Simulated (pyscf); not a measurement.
## Routes from `[SiH3][GaH][PH2]`

Candidate steps break at most two bonds and form at most two. Each was searched with GFN2-xTB (tblite) first. Optimised with ωB97X-D3(BJ)/def2-SVP in PySCF. MP2 and CC: frozen core, UHF for open shells. ΔMP2 is the change of the MP2 total energy from the triple- to the quadruple-zeta basis. Energies: CCSD(T)/def2-TZVPP + ΔMP2(QZVPP), kcal/mol, from the reactant's lowest minimum found, singlet surface; ΔG‡ with ideal gas, 1 atm, RRHO with modes under 100 cm⁻¹ raised to 100, one conformer, R ln 2 for chiral ones without a mode under 150 cm⁻¹.

```json
[
 {"products": "H₂P–Ga [singlet] + SiH₄", "type": "1,1-elimination", "ΔE‡": "37.7", "ΔE": "+16.8", "ΔG‡ 298 K": "36.8", "ΔG‡ 900 K": "38.5", "ν‡ (cm⁻¹)": "377i"},
 {"products": "HP=GaH + SiH₄", "type": "elimination", "ΔE‡": "53.8", "ΔE": "+30.8", "ΔG‡ 298 K": "52.6", "ΔG‡ 900 K": "54.7", "ν‡ (cm⁻¹)": "1146i"}
]
```

Row 1: On the product side the descent ends in a complex (not fully relaxed), 4.8 kcal/mol under the separated species and 24.8 kcal/mol under the saddle at ωB97X-D3(BJ)/def2-TZVP. Row 2: On the product side the descent ends in a complex, 5.0 kcal/mol under the separated species and 29.7 kcal/mol under the saddle at ωB97X-D3(BJ)/def2-TZVP. 

Plain bond fissions and candidates not yet searched are not listed, and one of them may be faster. Each barrier is that of the saddle found; lower ones may exist. The CCSD(T) − MP2 part came from the unnamed code, without density fitting, on the same reference. The frozen core leaves the outer d or s,p core shells of the metals and heavy elements correlated in the MP2 and CC values, and def2-TZVPP describes them poorly, which can shift differences by a few kcal/mol. Elements up to Kr have no core potential and no relativistic terms here.
